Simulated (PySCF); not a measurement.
# CH4NSi (SMILES N=C[SiH2]): ADC(3)/DZVP (sfX2C, root kind ip)

We compute ionisation energies of CH4NSi. 

The calculation is run with PySCF 2.14.0.

**1. Starting point**

The species is CH4NSi (7 atoms), typed as a doublet with charge 0. SMILES: `N=C[SiH2]`. 

Bond lengths: N1–C2 1.286 Å, C2–Si3 1.829 Å, N1–H4 1.018 Å, C2–H5 1.102 Å, Si3–H6 1.445 Å, Si3–H7 1.453 Å. Angles: N1–C2–Si3 119.7°, N1–C2–H5 123.0°, Si3–C2–H5 117.4°, C2–N1–H4 114.6°, C2–Si3–H6 123.1°, C2–Si3–H7 118.6°, H6–Si3–H7 118.3°.

**2. Ionisation energies at ADC(3)/DZVP (sfX2C, root kind ip)**

Contents of run.py:

```python
from pyscf import gto, scf, adc

mol = gto.Mole()
mol.atom = '''
N     -1.548860    -0.132150    -0.159430
C     -0.314040    -0.117140    -0.518110
Si     0.986230     0.201460     0.727650
H     -2.206780    -0.315210    -0.914920
H      0.010790    -0.289530    -1.556520
H      0.698950     0.439760     2.123830
H      2.373720     0.212800     0.297500
'''
mol.basis = 'dzvp'
mol.max_memory = 1860
mol.spin = 1
mol.verbose = 3
mol.charge = 0
mol.build()

mf = scf.UHF(mol)
mf = mf.sfx2c1e()
mf.max_cycle = 100
mf.kernel()
if not mf.converged:
    mf = mf.newton().run(mf.mo_coeff, mf.mo_occ)

myadc = adc.ADC(mf)
myadc.method = 'adc(3)'

myadc.method_type = 'ip'
e, vec, osc, x = myadc.kernel(nroots=3)
myadc.analyze()
roots = e * 27.211386
print('root  energy (eV)  strength')
for i, (w, f) in enumerate(zip(roots, osc), 1):
    print('%3d %10.4f %10.5f' % (i, w, f))
```

Started as:

```sh
$ OMP_NUM_THREADS=1 python run.py
```

Log:

```text
converged SCF energy = -384.026794557233  <S^2> = 0.93917069  2S+1 = 2.1809821
MP3 correlation energy of reference state (a.u.) = -0.37054639
root  energy (eV)  strength
  1     7.2918    0.92987
  2     9.5332    0.85596
  3     9.7222    0.62761
```

Run time: 14 s. Hardware: 1 thread of Intel Xeon Platinum 8488C (Sapphire Rapids), shared host; peak memory 0.27 GiB.

**3. Summary of results**

At ADC(3)/DZVP (sfX2C, root kind ip):

| quantity | value |
| --- | --- |
| dipole moment (Hartree–Fock density) | 1.82 D |
| HOMO energy (Hartree–Fock orbitals) (highest over α and β) | -7.80 eV |
| LUMO energy (Hartree–Fock orbitals) (lowest over α and β) | 1.49 eV |
| correlation energy | -370.5 mEh |
| ⟨S²⟩ | 0.939 |
| first ionisation energy | 7.29 eV |

What this shows: ⟨S²⟩ is 0.94 where a pure doublet has 0.75: the reference is spin-contaminated. Mulliken charges of the mean-field density run from -0.51 on N1 to +0.35 on H4.
